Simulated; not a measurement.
## Relaxing curium (dhcp)

Theory: DFT, LDA (PW92), plane waves (420 eV) with PAW, scalar-relativistic. (PAW data from PBE, frozen cores regenerated.)

k-point mesh 11×11×3, Fermi-Dirac smearing 0.05 eV, starting moments 7.00 ×2, -7.00 ×2 μB. The volume is held at 97.5 % of the element's usual volume; shape and atoms relax.

Starting structure:

```yaml
crystal:
  lattice:
    - [3.4584355218, 0.0, 0.0]
    - [-1.729217761, 2.9950930192, 0.0]
    - [0.0, 0.0, 11.2952504143]
  atoms:
    - { symbol: Cm, position: [0.0, 0.0, 0.0], spin: 7.0 }
    - { symbol: Cm, position: [0.0, 0.0, 0.5], spin: 7.0 }
    - { symbol: Cm, position: [0.3333333333, 0.6666666667, 0.25], spin: -7.0 }
    - { symbol: Cm, position: [0.6666666667, 0.3333333333, 0.75], spin: -7.0 }
hamiltonian:
  xc: lda
  pseudopotentials:
    kind: paw
    paw:
      Cm: "pseudopotentials/Cm.paw"
basis:
  ecutwfc: 420
  fft_grid_basis: typed
kpoints:
  mp_grid: { grid: [11, 11, 3], shift: [0, 0, 0] }
magnetization:
  spin_polarized: true
scf:
  occupations: { method: fermi_dirac, width: 0.05 }
relax:
  max_steps: 60
  f_tol: 0.01
  cell: { fix: [volume] }
```

What cell and pressure does it end with?

P6_3/mmc (spin ignored) with a = 3.501 Å, c = 11.020 Å (c/a = 3.147), at -5.3 GPa.

How much energy does the relaxation gain?

5.4 meV per atom.

Path of the relaxation (the plane waves are chosen anew near the end, which can shift the energy a little):

| step | E − E(final) (meV/atom) | V (Å³/atom) | P (GPa) | max force (eV/Å) |
| --- | --- | --- | --- | --- |
| 0 | 5.41 | 29.250 | -5.15 | 0.000 |
| 1 | 0.11 | 29.250 | -5.24 | 0.000 |
| 2 | -0.01 | 29.250 | -5.25 | 0.000 |
| 3 | 0.00 | 29.250 | -5.25 | 0.000 |

Which magnetic state does it end in?

ferrimagnetic, largest moment 6.83 μB in the atomic sphere; moments 6.83 ×2, -6.77 ×2 μB.

With an open f shell the SCF can settle in more than one state.

The run behind this (4 atoms in its input) took 25 s (wall time) on 4 threads (processor not recorded). The program was a development build.
